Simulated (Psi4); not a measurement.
# U-wB97X/cc-pVDZ run of C4H2N (3-cyano propargyl radical)

Aim: the vertical ionisation energy of C4H2N (3-cyano propargyl radical) at U-wB97X/cc-pVDZ, from 2 runs. 

The results are computed with Psi4 1.11.

### Step 1. The molecule

C4H2N: 7 atoms, total charge 0, spin state doublet. As SMILES, `[CH2]C#CC#N`. The coordinates come from a PBE0-D4/def2-TZVP relaxation.

Bond lengths: C1–C2 1.347 Å, C2–C3 1.232 Å, C3–C4 1.352 Å, C4–N5 1.161 Å, C1–H6 1.083 Å, C1–H7 1.083 Å. Angles: C1–C2–C3 180.0°, C2–C3–C4 180.0°, C3–C4–N5 180.0°, C2–C1–H6 120.7°, C2–C1–H7 120.7°, H6–C1–H7 118.7°.

### Step 2. Energy and forces at U-wB97X/cc-pVDZ

calc.inp

```
memory 2200 MB

molecule {
  0 2
  C     -0.701580     1.011680     1.160530
  C     -0.142800     0.206020     0.236250
  C      0.367910    -0.530380    -0.608550
  C      0.928280    -1.338610    -1.535550
  N      1.409810    -2.033040    -2.332040
  H     -1.626620     0.732290     1.650610
  H     -0.235000     1.952040     1.428770
  symmetry c1
}

set basis cc-pVDZ
set reference uks
set puream true
set e_convergence 1e-09
set d_convergence 1e-08
set scf_type pk
set dft_radial_points 99
set dft_spherical_points 590
set maxiter 100

gradient("wb97x")
print_variables()
```

Command:

```bash
$ psi4 -i calc.inp -o calc.out -n 1
```

calc.out, cut to the lines that bear on the results:

```text
[...]
  Running in c1 symmetry.
[...]
  Nuclear repulsion =  115.365742552102574
[...]
  Multiplicity = 2
[...]
  Nalpha       = 17
  Nbeta        = 16
[...]
    Number of basis functions: 80
[...]
   @UKS iter   1:  -208.08905658938264   -1.04508e+00   5.35146e-03 DIIS/ADIIS
[...]
   @UKS iter  20:  -208.19678290158345   -1.19371e-12   3.40193e-09 DIIS
[...]
   @S^2 Observed:                8.094717558E-01
[...]
    Orbital Energies [Eh]
    ---------------------
    Alpha Occupied:
       1A    -14.434739     2A    -10.337363     3A    -10.335986
       4A    -10.334083     5A    -10.332767     6A     -1.059639
       7A     -0.971238     8A     -0.894455     9A     -0.774629
      10A     -0.629329    11A     -0.598282    12A     -0.533467
      13A     -0.509679    14A     -0.498517    15A     -0.460466
      16A     -0.393768    17A     -0.338056
    Alpha Virtual:
      18A      0.031646    19A      0.071014    20A      0.154896
      21A      0.201819    22A      0.264105    23A      0.270195
      24A      0.272854    25A      0.318973    26A      0.389922
[...]
  @UKS Final Energy:  -208.19678290158345
   => Energetics <=
    Nuclear Repulsion Energy =            115.3657425521025743
    One-Electron Energy =                -507.1452596655694833
    Two-Electron Energy =                 203.9891658675900885
    DFT Exchange-Correlation Energy =     -20.4064316557066192
    Empirical Dispersion Energy =           0.0000000000000000
    VV10 Nonlocal Energy =                  0.0000000000000000
    Total Energy =                       -208.1967829015834468
  UHF NO Occupations:
  HONO-2 :   15  A 1.9965859
  HONO-1 :   16  A 1.9786332
[...]
 Multipole Moments:
 ------------------------------------------------------------------------------------
     Multipole            Electronic (a.u.)      Nuclear  (a.u.)        Total (a.u.)
 ------------------------------------------------------------------------------------
 L = 1.  Multiply by 2.5417464519 to convert [e a0] to [Debye]
 Dipole X            :          1.7204918           -2.4302708           -0.7097791
 Dipole Y            :         -2.4807817            3.5042977            1.0235160
 Dipole Z            :         -2.8459364            4.0200021            1.1740657
 Magnitude           :                                                    1.7116663
[...]
  -Total Gradient:
     Atom            X                  Y                   Z
    ------   -----------------  -----------------  -----------------
       1        0.003044747634    -0.004385637931    -0.005033562188
       2        0.000440703762    -0.000637583005    -0.000729415381
       3        0.003275774428    -0.004716131366    -0.005413917938
       4       -0.003600933304     0.005182306294     0.005948760090
       5       -0.005425143123     0.007827673408     0.008977501599
       6        0.005133488080     0.001883356330    -0.002504930720
       7       -0.002878752358    -0.005139388373    -0.001227717483
[...]
```

Wall time 46 s (1 thread of AMD EPYC 7R43 (Zen 3), shared host); peak memory 1.1 GiB.

### Step 3. The singlet cation: a single-point energy at wB97X/cc-pVDZ

input.json

```json
{
  "schema_name": "qcschema_input",
  "schema_version": 1,
  "molecule": {
    "schema_name": "qcschema_molecule",
    "schema_version": 2,
    "symbols": ["C", "C", "C", "C", "N", "H", "H"],
    "geometry": [-1.32579405, 1.91179813, 2.19308386, -0.26985289, 0.38932138, 0.4464478, 0.69524914, -1.00227294, -1.14999283, 1.75419497, -2.52960629, -2.90176895, 2.66415479, -3.8418888, -4.40691691, -3.07386631, 1.38382754, 3.11920084, -0.44408564, 3.68882098, 2.699984],
    "molecular_charge": 1,
    "molecular_multiplicity": 1,
    "fix_symmetry": "c1",
    "fix_com": true,
    "fix_orientation": true
  },
  "driver": "energy",
  "model": {
    "method": "wb97x",
    "basis": "cc-pVDZ"
  },
  "keywords": {
    "puream": true,
    "e_convergence": 1e-09,
    "d_convergence": 1e-08,
    "scf_type": "pk",
    "dft_radial_points": 99,
    "dft_spherical_points": 590,
    "scf_properties": ["MAYER_INDICES", "WIBERG_LOWDIN_INDICES", "LOWDIN_CHARGES"]
  }
}
```

Command:

```bash
$ psi4 --qcschema input.json -n 1 --memory 2200MB
```

stdout, cut to the lines that bear on the results:

```text
[...]
  Running in c1 symmetry.
[...]
  Nuclear repulsion =  115.365742594997570
[...]
  Multiplicity = 1
[...]
  Nalpha       = 16
  Nbeta        = 16
[...]
    Number of basis functions: 80
[...]
   @RKS iter   1:  -207.78129017718925   -7.37309e-01   4.42293e-03 ADIIS/DIIS
[...]
   @RKS iter  14:  -207.85560066710872   -1.36424e-12   5.07144e-09 DIIS
[...]
    Orbital Energies [Eh]
    ---------------------
    Doubly Occupied:
       1A    -14.680841     2A    -10.633745     3A    -10.630248
       4A    -10.584450     5A    -10.560148     6A     -1.287153
       7A     -1.226539     8A     -1.140709     9A     -1.027667
      10A     -0.886242    11A     -0.849979    12A     -0.753720
      13A     -0.740510    14A     -0.711032    15A     -0.664872
      16A     -0.630896
[...]
  @RKS Final Energy:  -207.85560066710872
   => Energetics <=
    Nuclear Repulsion Energy =            115.3657425949975703
    One-Electron Energy =                -498.9157719822137551
    Two-Electron Energy =                 195.9136192705131521
    DFT Exchange-Correlation Energy =     -20.2191905504057132
    Empirical Dispersion Energy =           0.0000000000000000
    VV10 Nonlocal Energy =                  0.0000000000000000
    Total Energy =                       -207.8556006671087175
[...]
 Multipole Moments:
 ------------------------------------------------------------------------------------
     Multipole            Electronic (a.u.)      Nuclear  (a.u.)        Total (a.u.)
 ------------------------------------------------------------------------------------
 L = 1.  Multiply by 2.5417464519 to convert [e a0] to [Debye]
 Dipole X            :        -20.7998451           20.2539146           -0.5459305
 Dipole Y            :         29.9923959          -29.2051314            0.7872645
 Dipole Z            :         34.4056400          -33.5026143            0.9030257
 Magnitude           :                                                    1.3165413
[...]
```

The result, in JSON:

```text
{
 "driver": "energy",
 "model": {
  "method": "wb97x",
  "basis": "cc-pVDZ"
 },
 "success": true,
 "return_result": -207.85560066710872,
 "properties": {
  "calcinfo_nbasis": 80,
  "calcinfo_nmo": 80,
  "calcinfo_nalpha": 16,
  "calcinfo_nbeta": 16,
  "calcinfo_natom": 7,
  "nuclear_repulsion_energy": 115.36574259499757,
  "return_energy": -207.85560066710872,
  "scf_one_electron_energy": -498.91577198221376,
  "scf_two_electron_energy": 195.91361927051315,
  "scf_xc_energy": -20.219190550405713,
  "scf_dipole_moment": [-0.5459304990675449, 0.7872645141442014, 0.9030257184521204],
  "scf_total_energy": -207.85560066710872,
  "scf_iterations": 14
 }
}
```

It took 19 s on 1 thread of AMD EPYC 7R43 (Zen 3), shared host; peak memory 1.1 GiB.

### Step 4. What came out

Level: U-wB97X/cc-pVDZ.

| quantity | value |
| --- | --- |
| doublet C4H2N: total energy | -208.19678 Eh |
| doublet C4H2N: dipole moment | 4.35 D |
| doublet C4H2N: HOMO energy (highest over α and β) | -9.20 eV |
| doublet C4H2N: LUMO energy (lowest over α and β) | -1.51 eV |
| doublet C4H2N: ⟨S²⟩ | 0.809 |
| doublet C4H2N: largest force on an atom | 0.673 eV/Å |
| singlet cation: total energy | -207.85560 Eh |
| singlet cation: HOMO energy | -17.17 eV |
| singlet cation: LUMO energy | -9.29 eV |
| singlet cation: HOMO–LUMO gap | 7.88 eV |
| vertical ionisation energy (to the singlet cation) | 9.284 eV |

In words: The vertical ionisation energy comes to 9.28 eV (214 kcal/mol). The largest force (doublet C4H2N) is 0.67 eV/Å: the shape isn't a stationary point for this species at this level.
